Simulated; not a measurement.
# K3Sb (P6₃/mmc, No. 194): properties by level of theory

```csv
level (code),equilibrium lattice constant a (Å),lattice parameter c (Å),formation enthalpy (eV/atom)
LDA,5.884,…,-0.465
PBE,6.123,10.873,-0.419
PBE-D3(BJ),6.001,…,-0.432
r²SCAN+rVV10,6.027,10.685,…
```

Problem. Complete the blanks.

Solution. 
- LDA, lattice parameter c (Å): 10.426
- PBE-D3(BJ), lattice parameter c (Å): 10.628
- r²SCAN+rVV10, formation enthalpy (eV/atom): -0.551

The program's density-functional and Hartree–Fock values are scalar-relativistic unless marked +SOC, with PAW data made under PBE.

Static lattice: no zero-point or thermal effects.
